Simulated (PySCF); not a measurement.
Someone meant to run MP2/cc-pVTZ (PySCF) on dihydrogen (H₂), singlet, at the geometry of the source list.

PySCF was given this input:
```python
from pyscf import gto, scf, mp

mol = gto.M(
    atom='''
H     0.00000000    0.00000000    0.36858300
''',
    basis='cc-pvtz',
    charge=0,
    spin=0,
    verbose=4,
)

mf = scf.RHF(mol)
mf.kernel()

pt = mp.MP2(mf)
pt.kernel()
print('E(MP2) = %.10f' % pt.e_tot)
```

The log (banner, timings and long lists left out):

```
Traceback (most recent call last):
  File "input.py", line 3, in <module>
  File "site-packages/pyscf/gto/mole.py", line 119, in M
  File "site-packages/pyscf/gto/mole.py", line 2604, in build
  File "site-packages/pyscf/gto/mole.py", line 2392, in nelec
RuntimeError: Electron number 1 and spin 0 are not consistent
Note mol.spin = 2S = Nalpha - Nbeta, not 2S+1
```

What went wrong, and how is it mended?

The line of atom 2 (H) was lost. The program stops before any SCF cycle: `RuntimeError: Electron number 1 and spin 0 are not consistent`. Mend: put the missing hydrogen line back.
```diff
     atom='''
-H     0.00000000    0.00000000    0.36858300
+H     0.000000    0.000000    0.368583
+H     0.000000    0.000000   -0.368583
 ''',
```
The mended run converges to -1.16465 Eh.
